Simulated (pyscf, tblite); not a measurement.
Routes from F–N•–F + hydrogen fluoride (HF)

Candidate steps break at most two bonds and form at most two. Each was searched with GFN2-xTB (tblite) first. Optimised with ωB97X-D3(BJ)/def2-SVP in PySCF. MP2 and CC: frozen core, UHF for open shells. ΔMP2 is the change of the MP2 total energy from the triple- to the quadruple-zeta basis. Energies: CCSD(T)/def2-TZVPP + ΔMP2(QZVPP), kcal/mol, from the separated reactants, doublet surface.

```tsv
products	type	ΔE‡	ΔE	ΔG‡ 298 K	ΔG‡ 900 K	ν‡ (cm⁻¹)
HF + F–N•–F	four-centre exchange	59.8	0.0	67.7	87.3	1657i
F–N(F)–F + H•	atom transfer	97.1	+81.5	102.8	121.4	1592i
```

Candidates for which no direct saddle was found, with how the search ended (this doesn't prove that none exists):
- HF + :N–F + F: reactants did not stay apart at GFN2-xTB
- F–F + :N–F + H: products over 85 kcal/mol up at GFN2-xTB; not searched further
- F + F–NH–F: no maximum along the driven path
- F–F + •HN–F: saddle search did not converge

Plain bond fissions and candidates not yet searched are not listed, and one of them may be faster. Each barrier is that of the saddle found; lower ones may exist. The CCSD(T) − MP2 part came from the unnamed code, without density fitting, on the same reference. A UHF reference is spin-contaminated (<S²> up to 1.06), which harms MP2 most.
